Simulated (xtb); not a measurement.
The xtb input:
```
$ xtb mol.xyz --gfn 0 --chrg 1 --uhf 0 --json

# file mol.xyz
9

C     -0.00335947    -0.71313637     0.73014498
C      0.05807930     0.67991703     0.79159473
C     -0.05867858    -0.80712934    -0.66134835
C      0.00338121     0.71775244    -0.73487114
H     -0.00697050    -1.47967539     1.51496629
H     -0.48704778     1.36116449     1.45853372
H      0.48642934    -1.49244489    -1.32412223
H      0.89376966     1.13784104    -1.23176299
H     -0.88271553     1.20869220    -1.17073608
```

**Question.** What is the computed HOMO-LUMO gap (GFN0-xTB in xtb)?

**Answer.** 1.70 eV

**Question.** Predict the total energy from GFN0-xTB.

**Answer.** -9.3409 Eh

**Question.** Give the partial charges in atom order at the level GFN0-xTB.

**Answer.** C1 0.01, C2 -0.01, C3 -0.01, C4 -0.07, H5 0.23, H6 0.23, H7 0.23, H8 0.20, H9 0.20
